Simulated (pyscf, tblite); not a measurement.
# Routes from H₃C–O–CH₃ + OH•

Candidate steps break at most two bonds and form at most two. Each was searched with GFN2-xTB (tblite) first. Single points on ωB97X-D3(BJ)/def2-SVP structures (PySCF, gas phase). Energies: ωB97M-D3(BJ)/def2-TZVP, kcal/mol, from the separated reactants, doublet surface; ΔG‡ with ideal gas, 1 atm, RRHO with modes under 100 cm⁻¹ raised to 100, one conformer, R ln 2 for chiral ones without a mode under 150 cm⁻¹.

```csv
products,type,ΔE‡,ΔE,ΔG‡ 298 K,ΔG‡ 900 K,ν‡ (cm⁻¹)
H₃C–OH + H₃C–O•,substitution at C,39.4,-9.1,47.5,63.6,1379i
H₃C–O–OH + CH₃•,substitution at O,58.5,+42.0,64.4,77.5,982i
```

Row 2: On the reactant side the descent ends in a complex, 6.7 kcal/mol under the separated species and 66.1 kcal/mol under the saddle at ωB97X-D3(BJ)/def2-TZVP. 

Candidates for which no direct saddle was found, with how the search ended (this doesn't prove that none exists):
- CH₃ + H₂C=O + H₂O: saddle found joins the same species on both sides

Abstraction by the radical was not located in this set and often lies lower. Plain bond fissions and candidates not yet searched are not listed, and one of them may be faster. Each barrier is that of the saddle found; lower ones may exist. Left out: orbital degeneracy and the spin-orbit lowering of OH. The orbital near-degeneracy of the XH₃O or XH₃S radical is left out.
